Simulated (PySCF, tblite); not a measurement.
# C₄H₆O₂: changes of charge, part 3 of 3

tblite 0.8.0 and PySCF 2.14.0. Atoms count from 0.

## Step 23: Single point (C₄H₆O₂− (doublet), [CH2]/C=C(\[O-])OC): wB97X-D3(BJ)/ma-def2-TZVP in acetonitrile

Geometry: PBE0-D3(BJ)/ma-def2-SVP.

The job: settings as JSON, then the geometry in Å.

```
{"job": {"kind": "sp", "xc": "wB97X", "basis": "ma-def2-TZVP", "d3": "d3bj", "grid": 2, "solvent": "acetonitrile"}, "charge": -1, "multiplicity": 2}
C      2.548961    -0.365391     0.045119
C      1.192197    -0.725501     0.015951
C      0.116579     0.184620     0.050382
O      0.128313     1.427212     0.106490
O     -1.141887    -0.471035     0.016074
C     -2.243500     0.376571     0.013865
H      2.846322     0.685561     0.095401
H      3.335494    -1.124695     0.011272
H      0.916076    -1.784293    -0.035634
H     -2.287151     1.015755     0.915648
H     -2.251056     1.057095    -0.858607
H     -3.141329    -0.263027    -0.019569
```

Output:

```text
final grid: 99480 points
cycle   1  E = -306.7773183266  dE = -3.242e-03  |g| = 2.402e-02  |ddm| = 4.529e-01
cycle   2  E = -306.7776800384  dE = -3.617e-04  |g| = 1.735e-02  |ddm| = 2.253e-01
cycle   3  E = -306.7778098423  dE = -1.298e-04  |g| = 5.794e-03  |ddm| = 3.072e-02
cycle   4  E = -306.7778383306  dE = -2.849e-05  |g| = 2.853e-03  |ddm| = 4.578e-02
cycle   5  E = -306.7778480598  dE = -9.729e-06  |g| = 8.784e-04  |ddm| = 2.258e-02
cycle   6  E = -306.7778502097  dE = -2.150e-06  |g| = 5.683e-04  |ddm| = 4.610e-03
cycle   7  E = -306.7778511190  dE = -9.093e-07  |g| = 2.927e-04  |ddm| = 2.880e-03
cycle   8  E = -306.7778513991  dE = -2.802e-07  |g| = 1.269e-04  |ddm| = 1.594e-03
cycle   9  E = -306.7778514339  dE = -3.480e-08  |g| = 6.103e-05  |ddm| = 7.497e-04
cycle  10  E = -306.7778514417  dE = -7.767e-09  |g| = 2.309e-05  |ddm| = 4.175e-04
converged SCF energy = -306.7778514417
```

Wall time 10 s (1 thread of AMD EPYC 9R45, shared host); peak memory 1.3 GiB.

## Step 24: Changes of charge: wB97X-D3(BJ)/ma-def2-TZVP

This step combines the energies above: geometries from PBE0-D3(BJ)/ma-def2-SVP, zero-point and thermal terms from PBE0-D3(BJ)/ma-def2-SVP.

The job: settings as JSON, then the geometry in Å.

```
{"job": {"kind": "rx", "dirs": [1, -1], "geom": {"xc": "PBE0", "basis": "ma-def2-SVP", "d3": "d3bj", "grid": 1}, "hess": 1, "level": {"xc": "wB97X", "basis": "ma-def2-TZVP", "d3": "d3bj", "solvents": ["acetonitrile"]}}, "charge": 0, "multiplicity": 1}
C      2.479342    -0.338158     0.177736
C      1.224377    -0.756241    -0.001927
C      0.089094     0.192641     0.079260
O      0.173849     1.376316     0.299305
O     -1.075846    -0.435482    -0.125448
C     -2.240935     0.369737    -0.067698
H      2.682874     0.716088     0.387558
H      3.324038    -1.028497     0.120875
H      0.979772    -1.800132    -0.212737
H     -2.342131     0.837072     0.923039
H     -2.202491     1.165043    -0.826703
H     -3.086764    -0.299887    -0.260568
```

Output (the driver's rows laid out field by field):

```text
ionisation and electron attachment, wB97X-D3(BJ)/ma-def2-TZVP // PBE0-D3(BJ)/ma-def2-SVP

row 1
  change                  oxidation
  charge                  1
  multiplicity            2
  vertical_ev             11.2068
  vertical_s2             0.775
  formula                 C4H6O2
  smiles                  [CH2][CH+]C(=O)OC
  kept                    yes
  pieces                  1
  point_group             C1
  adiabatic_electronic_ev 9.9401
  adiabatic_ev            9.8866
  free_energy_ev          9.8541
  s2                      0.768
  bonds_moved             2 4 1.339 1.27; 4 5 1.417 1.457; 0 1 1.335 1.364; 2 3 1.207 1.228
  spin_on                 3 O 0.551; 0 C 0.326; 1 C 0.166
  charge_moved            3 O 0.28; 0 C 0.149; 1 C 0.121; 4 O 0.108
  vertical_back_ev        9.1641
  relaxation_parent_ev    0.776
  relaxation_ion_ev       1.2666
  reorganisation_ev       2.0426
  solution                solvent acetonitrile, absolute_potential_v 7.6168, solvation_parent_kj -21.79, solvation_ion_kj -237.66

row 2
  change                  reduction
  charge                  -1
  multiplicity            2
  vertical_ev             -0.526
  vertical_s2             0.758
  formula                 C4H6O2
  smiles                  [CH2]/C=C(\[O-])OC
  kept                    yes
  pieces                  1
  point_group             Cs
  adiabatic_electronic_ev -0.1493
  adiabatic_ev            -0.0165
  free_energy_ev          0.0108
  s2                      0.763
  bonds_moved             2 4 1.339 1.419; 1 2 1.482 1.409; 0 1 1.335 1.404; 2 3 1.207 1.244
  spin_on                 0 C 0.592; 2 C 0.19; 3 O 0.15
  charge_moved            0 C -0.275; 3 O -0.164; 2 C -0.12; 1 C -0.115
  vertical_back_ev        0.3113
  relaxation_parent_ev    0.4606
  relaxation_ion_ev       0.3767
  reorganisation_ev       0.8373
  solution                solvent acetonitrile, absolute_potential_v 2.2975, solvation_parent_kj -21.79, solvation_ion_kj -242.43
```

It took 14 min on 1 thread of AMD EPYC 9R45, shared host; peak memory 1.3 GiB.

Energy taken up on oxidation, or given off on reduction (eV; adiabatic with zero-point energy):

```tsv
change	product	vertical	adiabatic	free energy	reorganisation	⟨S²⟩
oxidation (multiplicity 2)	[CH2][CH+]C(=O)OC	11.21	9.89	9.85	2.04	0.77
reduction (multiplicity 2)	[CH2]/C=C(\[O-])OC	-0.53	-0.02	0.01	0.84	0.76
```

On oxidation to multiplicity 2 charge changes most on O3 (+0.28 e), C0 (+0.15 e), C1 (+0.12 e); the spin sits on O3 (0.55), C0 (0.33), C1 (0.17); the bond C2–O4 goes from 1.339 to 1.270 Å; the absolute potential is 7.62 V in acetonitrile.

On reduction to multiplicity 2 charge changes most on C0 (-0.28 e), O3 (-0.16 e), C2 (-0.12 e); the spin sits on C0 (0.59), C2 (0.19), O3 (0.15); the bond C2–O4 goes from 1.339 to 1.419 Å; the absolute potential is 2.30 V in acetonitrile.

## Step 25: What came out

What follows sums up all 3 parts.

```
                                     quantity                                                                          value
    strongest single infrared mode (GFN2-xTB)                                                          1752 cm⁻¹, 337 km/mol
                 zero-point energy (GFN2-xTB)                                                                  57.5 kcal/mol
                                  point group                                                                             Cs
         rotational constants (main isotopes)                                                          10.38, 2.33, 1.93 GHz
ionisation energy (wB97X-D3(BJ)/ma-def2-TZVP)                                           vertical 11.21 eV, adiabatic 9.89 eV
electron affinity (wB97X-D3(BJ)/ma-def2-TZVP)  vertical -0.53 eV, adiabatic -0.02 eV (unbound: the value hangs on the basis)
```

In words: All 30 modes are real, so the xTB geometry is a minimum. The strongest single mode, at 1752 cm⁻¹, moves mainly C2 and O3. GFN2-xTB is a fitted tight-binding method: band positions and strengths are rough. Its intensities can rank the bands wrongly. The optimisation took 2 steps and gained 0.022 eV; among the close pairs (by a distance rule), C0–H7 changed most, from 1.076 to 1.092 Å (PBE0/ma-def2-SVP). At wB97X-D3(BJ)/ma-def2-TZVP, relaxation with the zero-point term after oxidation moves the energy taken up from 11.21 eV (vertical) to 9.89 eV (adiabatic, with zero-point energy). At wB97X-D3(BJ)/ma-def2-TZVP, relaxation with the zero-point term after reduction moves the energy given off from -0.53 eV (vertical) to -0.02 eV (adiabatic, with zero-point energy).
